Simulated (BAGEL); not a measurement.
# A workflow on singlet SiH2SF+

Aim: a single-point energy (singlet SiH2SF+, HF/def2-SVP), then a single-point energy (doublet SiH2SF, NEVPT2(3,3)/def2-SVP) of FH2SSi. 

The results are computed with BAGEL 1.2.2.

3 further runs of the same task are left out: 3 set aside as unsound or not needed.

## (1) The molecule

SiH2SF+: 5 atoms, total charge +1, spin state singlet. As SMILES of the parent species, `F[SiH]S`. One bond was lengthened or shortened from a relaxed shape. That shape belongs to the parent species and isn't relaxed for this state.

Bond lengths: F1–Si2 1.443 Å, Si2–S3 2.122 Å, Si2–H4 1.489 Å, S3–H5 1.344 Å. Angles: F1–Si2–S3 112.5°, F1–Si2–H4 107.6°, S3–Si2–H4 105.3°, Si2–S3–H5 95.0°.

## (2) The energy at HF/def2-SVP (density fitting with AutoAux) (run 1)

File job.json:

```json
{ "bagel": [

{
  "title": "molecule",
  "basis": "svp",
  "df_basis": "def2-svp-autoaux.json",
  "angstrom": true,
  "geometry": [
    { "atom": "F", "xyz": [      -1.181005,      -0.491277,       0.990439 ] },
    { "atom": "Si", "xyz": [      -0.629400,      -0.168000,      -0.303300 ] },
    { "atom": "S", "xyz": [       1.400700,       0.438500,      -0.191800 ] },
    { "atom": "H", "xyz": [      -0.621800,      -1.416500,      -1.115500 ] },
    { "atom": "H", "xyz": [       1.142700,       1.599500,       0.435000 ] }
  ]
},

{
  "title": "hf",
  "charge": 1
},

{
  "title": "print",
  "file": "orbitals.molden",
  "orbitals": true
}

]}
```

The basis set def2-SVP is read from a file made from the Basis Set Exchange's data (not shown).

Command:

```sh
BAGEL_NUM_THREADS=1 BAGEL job.json > job.out
```

Standard output:

```text
* using 1 threads per process

  ===============================================================
  ===============================================================

  *** Geometry ***

  { "atom" : "F", "xyz" : [     -2.231776,     -0.928379,      1.871658 ] },
  { "atom" : "Si", "xyz" : [     -1.189394,     -0.317474,     -0.573154 ] },
  { "atom" : "S", "xyz" : [      2.646939,      0.828645,     -0.362449 ] },
  { "atom" : "H", "xyz" : [     -1.175032,     -2.676797,     -2.107989 ] },
  { "atom" : "H", "xyz" : [      2.159390,      3.022617,      0.822031 ] },

  Number of auxiliary basis functions:      459

  Since a DF basis is specified, we compute 2- and 3-index integrals:
    o Being stored without compression. Storage requirement is 0.013 GB

  Number of basis functions:       60
  Number of electrons      :       41

    * METHOD: MOLECULE                             0.13

  *** RHF ***

  === Nuclear Repulsion ===
   148.2609782881

      * DIIS with orbital gradients will be used.

  === RHF iteration (svp) ===
      0       -786.32545919          0.02166217           0.03
      1       -786.43000134          0.01335446           0.03
      2       -786.47517920          0.00149557           0.03
      3       -786.47636592          0.00051926           0.03
      4       -786.47653777          0.00018500           0.03
      5       -786.47657333          0.00006328           0.03
      6       -786.47657942          0.00002880           0.03
      7       -786.47658068          0.00000989           0.03
      8       -786.47658087          0.00000420           0.03
      9       -786.47658091          0.00000169           0.03
     10       -786.47658091          0.00000087           0.03
     11       -786.47658091          0.00000035           0.03
     12       -786.47658091          0.00000013           0.03
     13       -786.47658091          0.00000006           0.03
     14       -786.47658091          0.00000002           0.03
     15       -786.47658091          0.00000001           0.03
     16       -786.47658091          0.00000001           0.03
    * SCF iteration converged.

    * Permanent dipole moment:
           (    0.942571,    -0.657791,     0.828283) a.u.

    * METHOD: HF                                   0.64

    * METHOD: PRINT                                0.01

  ===============================================================
```

Wall time 0.91 s (1 thread of Arm Neoverse V1, shared host); peak memory 0.14 GiB.

## (3) Doublet neutral SiH2SF: a single-point energy at NEVPT2(3,3)/def2-SVP (density fitting with AutoAux, 2 states averaged) (run 2)

File input.json:

```json
{ "bagel" : [

{
  "title" : "molecule",
  "basis" : "svp",
  "df_basis" : "def2-svp-autoaux.json",
  "angstrom" : true,
  "geometry" : [
    { "atom" : "F", "xyz" : [      -1.181005,      -0.491277,       0.990439 ] },
    { "atom" : "Si", "xyz" : [      -0.629400,      -0.168000,      -0.303300 ] },
    { "atom" : "S", "xyz" : [       1.400700,       0.438500,      -0.191800 ] },
    { "atom" : "H", "xyz" : [      -0.621800,      -1.416500,      -1.115500 ] },
    { "atom" : "H", "xyz" : [       1.142700,       1.599500,       0.435000 ] }
  ]
},

{
  "title" : "hf",
  "charge" : 1
},

{
  "title" : "casscf",
  "nstate" : 2,
  "nact" : 3,
  "nclosed" : 19,
  "nspin" : 1,
  "active" : [12, 21, 22],
  "thresh" : 1.0e-6,
  "maxiter" : 200,
  "fci_algorithm" : "kh",
  "natocc" : true
},

{
  "title" : "nevpt2",
  "nstate" : 2,
  "nact" : 3,
  "nclosed" : 19,
  "nspin" : 1,
  "active" : [12, 21, 22],
  "thresh" : 1.0e-6,
  "maxiter" : 200,
  "fci_algorithm" : "kh",
  "natocc" : true,
  "ncore" : 11
}

]}
```

The basis set def2-SVP is read from a file made from the Basis Set Exchange's data (not shown).

Command:

```sh
BAGEL_NUM_THREADS=1 BAGEL input.json > input.out
```

Standard output:

```text
* using 1 threads per process

  ===============================================================
  ===============================================================

  *** Geometry ***

  { "atom" : "F", "xyz" : [     -2.231776,     -0.928379,      1.871658 ] },
  { "atom" : "Si", "xyz" : [     -1.189394,     -0.317474,     -0.573154 ] },
  { "atom" : "S", "xyz" : [      2.646939,      0.828645,     -0.362449 ] },
  { "atom" : "H", "xyz" : [     -1.175032,     -2.676797,     -2.107989 ] },
  { "atom" : "H", "xyz" : [      2.159390,      3.022617,      0.822031 ] },

  Number of auxiliary basis functions:      459

  Since a DF basis is specified, we compute 2- and 3-index integrals:
    o Being stored without compression. Storage requirement is 0.013 GB

  Number of basis functions:       60
  Number of electrons      :       41

    * METHOD: MOLECULE                             0.14

[... 13 lines left out ...]
    * SCF iteration converged.
[... 1 line left out ...]
    * Permanent dipole moment:
[... 28 lines left out ...]
    * Second-order optimization converged. *
[... 6 lines left out ...]
      0  0      -786.77858372     1.69e-02      0.00
      0  1      -786.55619897     2.03e-02      0.00

[... 7 lines of this table left out ...]
      3  1 *    -786.56409802     1.73e-15      0.00

     * ci vector, state   0, <S^2> = 0.7500
       2a.     0.9852500003
       2.a    -0.1410771421
       a2.    -0.0847404128

     * ci vector, state   1, <S^2> = 0.7500
       2.a    -0.9788414494
       2a.    -0.1455822565
       .2a     0.0867192758
       baa    -0.0827775502
       aab     0.0746686260

    * METHOD: CASSCF                               1.81

    * freezing 11 orbitals

  === DF-NEVPT2 calculation ===

    * 3-index integral transformation done
    * assembly done

      NEVPT2 state 0 correlation energy:   -0.3917044919      0.06

          (+0)     -0.2884734444
          (+0)'    -0.0116132768
          (+1)     -0.0198675947
          (+1)'    -0.0006115851
          (+2)     -0.0008429272
          (-1)     -0.0580589376
          (-1)'    -0.0040943810
          (-2)     -0.0081423451

      NEVPT2 state 0 total energy:       -787.1747206607

    * METHOD: NEVPT2                               0.12

  ===============================================================
```

Run time: 2.8 s. Hardware: 1 thread of Arm Neoverse V1, shared host; peak memory 0.14 GiB.

## (4) What came out

| quantity | value |
| --- | --- |
| run 1, HF/def2-SVP: total energy | -786.47658 Eh |
| run 1, HF/def2-SVP: HOMO energy | -16.98 eV |
| run 1, HF/def2-SVP: LUMO energy | -7.48 eV |
| run 1, HF/def2-SVP: HOMO–LUMO gap | 9.50 eV |
| doublet neutral SiH2SF: energy of root 0 | -787.17472 Eh |
